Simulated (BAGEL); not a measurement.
# C2HCl2 (SMILES [CH]=C(Cl)Cl) at UHF/6-311+G(d,p) (density fitting with qzvpp-jkfit)

What is the vertical ionisation energy of C2HCl2 at UHF/6-311+G** (density fitting with qzvpp-jkfit)? 

The results are computed with BAGEL 1.2.2.

4 further runs of the same task are left out: 3 that didn't finish, 1 set aside as unsound or not needed.

### 1 The system as given

The species is C2HCl2 (5 atoms), meant as a doublet with charge 0. As SMILES, `[CH]=C(Cl)Cl`. Geometry: relaxed at GFN2-xTB.

Bond lengths: C1–C2 1.276 Å, C2–Cl3 1.716 Å, C2–Cl4 1.799 Å, C1–H5 1.057 Å. Angles: C1–C2–Cl3 126.8°, C1–C2–Cl4 121.6°, Cl3–C2–Cl4 111.6°, C2–C1–H5 146.9°.

### 2 A single-point energy at UHF/6-311+G(d,p) (density fitting with qzvpp-jkfit)

The input, input.json:

```json
{ "bagel" : [

{
  "title" : "molecule",
  "basis" : "6-311+gss.json",
  "df_basis" : "qzvpp-jkfit",
  "angstrom" : true,
  "geometry" : [
    { "atom" : "C", "xyz" : [   -0.005870,    0.986130,    0.121480 ] },
    { "atom" : "C", "xyz" : [    0.156830,   -0.278840,    0.073800 ] },
    { "atom" : "Cl", "xyz" : [    1.405880,   -1.182510,    0.827250 ] },
    { "atom" : "Cl", "xyz" : [   -0.968320,   -1.340400,   -0.844390 ] },
    { "atom" : "H", "xyz" : [   -0.588520,    1.815610,   -0.178140 ] }
  ]
},
{
  "title" : "uhf",
  "nopen" : 1
},
{
  "title" : "print",
  "file" : "orbitals.molden",
  "orbitals" : true
}

]}
```

The basis set 6-311+G** is read from a file made from the Basis Set Exchange's data (not shown).

Run with:

```console
$ BAGEL_NUM_THREADS=1 BAGEL input.json > input.out
```

The log of the run:

```text
* using 1 threads per process

  ===============================================================
  ===============================================================

  *** Geometry ***

  { "atom" : "C", "xyz" : [     -0.011093,      1.863516,      0.229564 ] },
  { "atom" : "C", "xyz" : [      0.296366,     -0.526931,      0.139462 ] },
  { "atom" : "Cl", "xyz" : [      2.656728,     -2.234620,      1.563276 ] },
  { "atom" : "Cl", "xyz" : [     -1.829860,     -2.532989,     -1.595666 ] },
  { "atom" : "H", "xyz" : [     -1.112142,      3.431006,     -0.336636 ] },

  Number of auxiliary basis functions:      424

  Since a DF basis is specified, we compute 2- and 3-index integrals:
    o Being stored without compression. Storage requirement is 0.041 GB

  Number of basis functions:      110
  Number of electrons      :       47

    * METHOD: MOLECULE                             0.20

  *** Open-shell HF ***

  === Nuclear Repulsion ===
   178.7177314370

      * DIIS with orbital gradients will be used.

  === UHF iteration (6-311+gss.json) ===
      0       -995.12871336          0.02181147           0.15
      1       -995.22455454          0.00872638           0.16
      2       -995.23875131          0.00354889           0.16
      3       -995.24195756          0.00140457           0.15
      4       -995.24351564          0.00059728           0.15
      5       -995.24413345          0.00026375           0.15
      6       -995.24473489          0.00011189           0.14
      7       -995.24519496          0.00007456           0.14
      8       -995.24557940          0.00006241           0.15
      9       -995.24602906          0.00005878           0.15
     10       -995.24655620          0.00005590           0.15
     11       -995.24692170          0.00005006           0.15
     12       -995.24712836          0.00001819           0.15
     13       -995.24713936          0.00001393           0.15
     14       -995.24713431          0.00002040           0.15
     15       -995.24714466          0.00000516           0.15
     16       -995.24714622          0.00000167           0.15
     17       -995.24714636          0.00000111           0.15
     18       -995.24714643          0.00000029           0.15
     19       -995.24714643          0.00000012           0.16
     20       -995.24714643          0.00000006           0.16
     21       -995.24714643          0.00000002           0.15
     22       -995.24714643          0.00000002           0.15
     23       -995.24714643          0.00000001           0.15
     24       -995.24714643          0.00000001           0.15
    * SCF iteration converged.

    * S^2 (UHF) is 0.9413

    * Permanent dipole moment:
           (    0.132515,    -0.699016,     0.003159) a.u.

    * METHOD: UHF                                  3.91

    * METHOD: PRINT                                0.03

  ===============================================================
```

Wall time 4.5 s (1 thread of Arm Neoverse V1, shared host); peak memory 0.13 GiB.

### 3 The singlet cation at the same level

The input, hf.json:

```json
{ "bagel" : [

{
  "title" : "molecule",
  "basis" : "6-311+gss.json",
  "df_basis" : "qzvpp-jkfit",
  "angstrom" : "true",
  "geometry" : [
    { "atom" : "C", "xyz" : [   -0.005870,    0.986130,    0.121480 ] },
    { "atom" : "C", "xyz" : [    0.156830,   -0.278840,    0.073800 ] },
    { "atom" : "Cl", "xyz" : [    1.405880,   -1.182510,    0.827250 ] },
    { "atom" : "Cl", "xyz" : [   -0.968320,   -1.340400,   -0.844390 ] },
    { "atom" : "H", "xyz" : [   -0.588520,    1.815610,   -0.178140 ] }
  ]
},
{ "title" : "hf", "charge" : 1 },
{ "title" : "print", "file" : "orbitals.molden", "orbitals" : "true" }

]}
```

The basis set 6-311+G** is read from a file made from the Basis Set Exchange's data (not shown).

Run with:

```console
$ BAGEL_NUM_THREADS=1 BAGEL hf.json > hf.out
```

The log of the run:

```text
* using 1 threads per process

  ===============================================================
  ===============================================================

  *** Geometry ***

  { "atom" : "C", "xyz" : [     -0.011093,      1.863516,      0.229564 ] },
  { "atom" : "C", "xyz" : [      0.296366,     -0.526931,      0.139462 ] },
  { "atom" : "Cl", "xyz" : [      2.656728,     -2.234620,      1.563276 ] },
  { "atom" : "Cl", "xyz" : [     -1.829860,     -2.532989,     -1.595666 ] },
  { "atom" : "H", "xyz" : [     -1.112142,      3.431006,     -0.336636 ] },

  Number of auxiliary basis functions:      424

  Since a DF basis is specified, we compute 2- and 3-index integrals:
    o Being stored without compression. Storage requirement is 0.041 GB

  Number of basis functions:      110
  Number of electrons      :       47

    * METHOD: MOLECULE                             0.21

  *** RHF ***

  === Nuclear Repulsion ===
   178.7177314370

      * DIIS with orbital gradients will be used.

  === RHF iteration (6-311+gss.json) ===
      0       -994.80112658          0.00996609           0.07
      1       -994.86782478          0.00325275           0.08
      2       -994.87680127          0.00169095           0.07
      3       -994.87934533          0.00057262           0.08
      4       -994.87998136          0.00025376           0.08
      5       -994.88012039          0.00010585           0.08
      6       -994.88013643          0.00003902           0.08
      7       -994.88013888          0.00001320           0.08
      8       -994.88013926          0.00000508           0.08
      9       -994.88013931          0.00000202           0.08
     10       -994.88013932          0.00000080           0.08
     11       -994.88013932          0.00000034           0.08
     12       -994.88013932          0.00000016           0.07
     13       -994.88013932          0.00000008           0.08
     14       -994.88013932          0.00000003           0.08
     15       -994.88013932          0.00000001           0.08
     16       -994.88013932          0.00000001           0.08
    * SCF iteration converged.

    * Permanent dipole moment:
           (    0.300568,    -2.087061,    -0.056857) a.u.

    * METHOD: HF                                   1.48

    * METHOD: PRINT                                0.03

  ===============================================================
```

It took 1.9 s on 1 thread of Arm Neoverse V1, shared host; peak memory 0.13 GiB.

### 4 Results

At UHF/6-311+G** (density fitting with qzvpp-jkfit):

| quantity | value |
| --- | --- |
| doublet C2HCl2: total energy | -995.24715 Eh |
| doublet C2HCl2: dipole moment | 1.81 D |
| doublet C2HCl2: ⟨S²⟩ | 0.941 |
| singlet cation: total energy | -994.88014 Eh |
| singlet cation: HOMO energy | -18.01 eV |
| singlet cation: LUMO energy | -7.91 eV |
| singlet cation: HOMO–LUMO gap | 10.09 eV |
| vertical ionisation energy (to the singlet cation) | 9.987 eV |

What this shows: Removing an electron at fixed nuclei costs 9.99 eV (964 kJ/mol). Only the singlet of the ionised species was computed; a triplet could lie lower. ⟨S²⟩ (doublet C2HCl2) is 0.94 where a pure doublet has 0.75: the reference is spin-contaminated.
